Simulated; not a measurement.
# AlH5NP, SMILES N[PH][AlH2]: a composite energy at a relaxed geometry

With the program, Python API.

Run as a notebook:

In [1]:
```python
from dataclasses import dataclass
import itertools

import dft as az
from ase.data import atomic_numbers, covalent_radii
import numpy as np
```

In [2]:
```python
@dataclass(frozen=True)
class RunConfig:
    basis: str = 'def2-SVP'
    xc: str = 'r2SCAN'
    vdw: str = 'd4'
```

In [3]:
```python
opts = RunConfig()
```

In [4]:
```python
alh5np = (
    az.Crystal.molecule()
    .atom('N', (-1.2389, 0.3148, -0.7659))
    .atom('P', (-0.7055, 0.3765, 0.9217))
    .atom('Al', (1.0581, -1.0624, 0.5088))
    .atom('H', (-2.0352, 1.0133, -0.822))
    .atom('H', (-0.5439, 0.7804, -1.3948))
    .atom('H', (0.0898, 1.6053, 0.7712))
    .atom('H', (2.6089, -0.4912, 0.498))
    .atom('H', (0.8588, -2.5939, 0.2272))
)
```

In [5]:
```python
calc = alh5np.calculation().basis(gaussian=opts.basis).functional(opts.xc, dispersion=opts.vdw)
symbols = [site.symbol for site in alh5np.cartesian_sites]
start = np.array([site.position_ang for site in alh5np.cartesian_sites], dtype=float)
summary = calc.relax(force_tolerance=0.01).run(threads=1, backend='cpu').report
end = np.array(summary['positions_ang'])
# pairs closer than 1.2 times the sum of covalent radii, before or after
radius = [covalent_radii[atomic_numbers[s]] for s in symbols]
span = lambda where, i, j: np.linalg.norm(where[i] - where[j])
bonded = [(i, j) for i, j in itertools.combinations(range(len(symbols)), 2) if min(span(start, i, j), span(end, i, j)) < 1.2 * (radius[i] + radius[j])]
print('pair        before    after (A)')
for i, j in bonded:
    print(f'{symbols[i]}{i}-{symbols[j]}{j}'.ljust(10), f'{span(start, i, j):8.4f} {span(end, i, j):8.4f}')

minimum = az.Crystal.molecule()
for symbol, place in zip(symbols, end):
    minimum = minimum.atom(symbol, place.tolist())
at_minimum = minimum.calculation()
# MP2 extrapolated to the basis limit, plus the small-basis difference CCSD(T) - MP2
level = lambda method, basis: at_minimum.basis(gaussian=basis).correlation(method).run(threads=1, backend='cpu').report
small, large, cluster = level('mp2', 'cc-pVDZ'), level('mp2', 'cc-pVTZ'), level('ccsd_t', 'cc-pVDZ')
corr = lambda each: (each['free_energy_ev'] - each['reference_energy_ev']) / 27.211386246
mp2_limit = (27 * corr(large) - 8 * corr(small)) / 19
pieces = {'HF / cc-pVTZ': large['reference_energy_ev'] / 27.211386246, 'MP2 correlation, DZ-TZ limit': mp2_limit, 'CCSD(T) - MP2 / cc-pVDZ': corr(cluster) - corr(small)}
for name, value in pieces.items():
    print(f'{name:32s} {value:14.6f} Ha')
print(f'{"sum":32s} {sum(pieces.values()):14.6f} Ha')
print('T1 diagnostic', round(cluster['correlation']['coupled_cluster']['t1_diagnostic'], 4))
```
```text
pair        before    after (A)
N0-P1        1.7710   1.7250
N0-H3        1.0607   1.0165
N0-H4        1.0466   1.0161
P1-Al2       2.3133   2.3113
P1-H5        1.4714   1.4413
Al2-H6       1.6527   1.5913
Al2-H7       1.5699   1.5896
HF / cc-pVTZ                        -640.054147 Ha
MP2 correlation, DZ-TZ limit          -0.491199 Ha
CCSD(T) - MP2 / cc-pVDZ               -0.056948 Ha
sum                                 -640.602294 Ha
T1 diagnostic 0.0133
```

Reading the output:
- Total energies depend on the basis set; only differences at equal settings carry meaning.
- The sum leaves out core correlation, relativity, the Hartree-Fock basis error and zero-point energy; a DZ-TZ extrapolation is rough.
- Inner cores stay frozen, so this is valence correlation.
- For Al to Cl the sets with a tight d function, cc-pV(X+d)Z, are usual.
- An extrapolation from small basis sets is rough.
- Run time: 48 s on 1 thread of Arm Neoverse V2, on a shared host, peak memory 0.37 GiB.
